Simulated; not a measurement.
# Molecular dynamics of CH2BN

The input (input.yaml):

```yaml
crystal:
  periodic: [false, false, false]
  atoms:
    - { symbol: B, position_ang: [-0.744933, 1.227501, -0.317752] }
    - { symbol: C, position_ang: [-0.530207, -0.367693, -0.147658] }
    - { symbol: "N", position_ang: [0.461985, 0.380766, 0.1245] }
    - { symbol: H, position_ang: [-0.607991, -1.46089, -0.102488] }
    - { symbol: H, position_ang: [1.421155, 0.220316, 0.443399] }
basis:
  gaussian: { orbitals: def2-SVP }
hamiltonian:
  xc: pbe0
md:
  timestep: 0.5
  n_steps: 166
  ensemble: nve
  temperature: 500.0
  initial_velocities: maxwell_boltzmann
  seed: 147816
```

Launched with:

```bash
$ dft run input.yaml --threads 1 --pin off --max-ram 2048MiB --backend cpu --events-out ev --progress --plain --runs-dir out
```

It starts from a relaxed structure.

Output, in part (one step line in 6, the closing report, with atoms numbered from 0):

```
md step     0: t =     0.00 fs  T =   500.0 K  F+E_penalty+E_count = -3224.94945127 eV  E_kin = 0.193890 eV  conserved = -3224.75556127 eV  (23 SCF iters)
md step     6: t =     3.00 fs  T =   315.2 K  F+E_penalty+E_count = -3224.87690149 eV  E_kin = 0.122217 eV  conserved = -3224.75468492 eV  (27 SCF iters)
md step    12: t =     6.00 fs  T =   188.0 K  F+E_penalty+E_count = -3224.82775991 eV  E_kin = 0.072918 eV  conserved = -3224.75484150 eV  (27 SCF iters)
md step    18: t =     9.00 fs  T =   182.1 K  F+E_penalty+E_count = -3224.82554812 eV  E_kin = 0.070614 eV  conserved = -3224.75493374 eV  (26 SCF iters)
md step    24: t =    12.00 fs  T =   194.6 K  F+E_penalty+E_count = -3224.83019384 eV  E_kin = 0.075467 eV  conserved = -3224.75472691 eV  (28 SCF iters)
md step    30: t =    15.00 fs  T =   281.6 K  F+E_penalty+E_count = -3224.86456092 eV  E_kin = 0.109180 eV  conserved = -3224.75538139 eV  (28 SCF iters)
md step    36: t =    18.00 fs  T =   173.1 K  F+E_penalty+E_count = -3224.82173111 eV  E_kin = 0.067113 eV  conserved = -3224.75461801 eV  (25 SCF iters)
md step    42: t =    21.00 fs  T =   219.2 K  F+E_penalty+E_count = -3224.84041662 eV  E_kin = 0.085021 eV  conserved = -3224.75539608 eV  (25 SCF iters)
md step    48: t =    24.00 fs  T =    93.1 K  F+E_penalty+E_count = -3224.79059302 eV  E_kin = 0.036108 eV  conserved = -3224.75448482 eV  (24 SCF iters)
md step    54: t =    27.00 fs  T =   271.7 K  F+E_penalty+E_count = -3224.86036046 eV  E_kin = 0.105371 eV  conserved = -3224.75498979 eV  (25 SCF iters)
md step    60: t =    30.00 fs  T =   417.6 K  F+E_penalty+E_count = -3224.91700047 eV  E_kin = 0.161931 eV  conserved = -3224.75506900 eV  (25 SCF iters)
md step    66: t =    33.00 fs  T =   364.5 K  F+E_penalty+E_count = -3224.89622417 eV  E_kin = 0.141355 eV  conserved = -3224.75486874 eV  (27 SCF iters)
md step    72: t =    36.00 fs  T =   282.6 K  F+E_penalty+E_count = -3224.86483650 eV  E_kin = 0.109571 eV  conserved = -3224.75526527 eV  (26 SCF iters)
md step    78: t =    39.00 fs  T =   142.0 K  F+E_penalty+E_count = -3224.80961264 eV  E_kin = 0.055058 eV  conserved = -3224.75455497 eV  (27 SCF iters)
md step    84: t =    42.00 fs  T =   249.8 K  F+E_penalty+E_count = -3224.85220051 eV  E_kin = 0.096871 eV  conserved = -3224.75532934 eV  (27 SCF iters)
md step    90: t =    45.00 fs  T =   252.1 K  F+E_penalty+E_count = -3224.85252980 eV  E_kin = 0.097748 eV  conserved = -3224.75478161 eV  (25 SCF iters)
md step    96: t =    48.00 fs  T =   299.7 K  F+E_penalty+E_count = -3224.87120806 eV  E_kin = 0.116204 eV  conserved = -3224.75500377 eV  (25 SCF iters)
md step   102: t =    51.00 fs  T =   219.3 K  F+E_penalty+E_count = -3224.84009692 eV  E_kin = 0.085056 eV  conserved = -3224.75504077 eV  (26 SCF iters)
md step   108: t =    54.00 fs  T =    67.1 K  F+E_penalty+E_count = -3224.78052258 eV  E_kin = 0.026036 eV  conserved = -3224.75448674 eV  (24 SCF iters)
md step   114: t =    57.00 fs  T =   232.4 K  F+E_penalty+E_count = -3224.84539413 eV  E_kin = 0.090103 eV  conserved = -3224.75529119 eV  (26 SCF iters)
md step   120: t =    60.00 fs  T =   290.5 K  F+E_penalty+E_count = -3224.86739701 eV  E_kin = 0.112658 eV  conserved = -3224.75473887 eV  (26 SCF iters)
md step   126: t =    63.00 fs  T =   382.0 K  F+E_penalty+E_count = -3224.90353271 eV  E_kin = 0.148134 eV  conserved = -3224.75539918 eV  (25 SCF iters)
md step   132: t =    66.00 fs  T =   252.1 K  F+E_penalty+E_count = -3224.85247342 eV  E_kin = 0.097752 eV  conserved = -3224.75472167 eV  (26 SCF iters)
md step   138: t =    69.00 fs  T =   241.7 K  F+E_penalty+E_count = -3224.84865470 eV  E_kin = 0.093733 eV  conserved = -3224.75492201 eV  (25 SCF iters)
md step   144: t =    72.00 fs  T =   230.4 K  F+E_penalty+E_count = -3224.84432129 eV  E_kin = 0.089351 eV  conserved = -3224.75497054 eV  (28 SCF iters)
md step   150: t =    75.00 fs  T =   224.8 K  F+E_penalty+E_count = -3224.84179241 eV  E_kin = 0.087182 eV  conserved = -3224.75461039 eV  (28 SCF iters)
md step   156: t =    78.00 fs  T =   356.2 K  F+E_penalty+E_count = -3224.89355919 eV  E_kin = 0.138130 eV  conserved = -3224.75542885 eV  (27 SCF iters)
md step   162: t =    81.00 fs  T =   211.0 K  F+E_penalty+E_count = -3224.83653708 eV  E_kin = 0.081839 eV  conserved = -3224.75469802 eV  (27 SCF iters)
md step   166: t =    83.00 fs  T =   196.1 K  F+E_penalty+E_count = -3224.83123667 eV  E_kin = 0.076041 eV  conserved = -3224.75519597 eV  (25 SCF iters)
Total energy: -3224.83125842 eV, -118.5103628777 hartree
Atom 0 at    -0.715531     1.246743    -0.307525 Å, force    -0.327499    -0.494984    -0.134829 eV/Å
Atom 1 at    -0.515939    -0.394462    -0.153810 Å, force    -1.695709    -0.537644     0.254111 eV/Å
Atom 2 at     0.431254     0.378865     0.122919 Å, force     1.456824     1.119795    -0.211511 eV/Å
Atom 3 at    -0.668287    -1.487853    -0.032425 Å, force     0.427843     0.363840    -0.273040 eV/Å
Atom 4 at     1.423165     0.386305     0.358935 Å, force     0.138542    -0.451007     0.365268 eV/Å
Dipole moment:     0.738957    -0.949549     0.283374 e Å
```

All steps were run. The conserved energy stayed within 0.25 meV per atom of its start (net change 0.073 meV per atom), so the integration is sound. Over the second half the temperature averaged 0.50 of the 500 K drawn at the start: a run that starts near a minimum puts about half its kinetic energy into the potential. A run of 0.083 ps of so small a system gives no equilibrium averages.

The same pairs are bonded in the first frame and the last. Pairs count as bonded within 1.25 times the sum of covalent radii (0.12 Å more for H–H).

Last frame:

```xyz
5
Properties=species:S:1:pos:R:3
B -0.716 1.247 -0.307
C -0.516 -0.395 -0.154
N 0.431 0.379 0.123
H -0.668 -1.488 -0.032
H 1.423 0.386 0.359
```

Time of the run: 2.3 min on 1 thread of Arm Neoverse V2, on a shared host, peak memory 0.09 GiB.
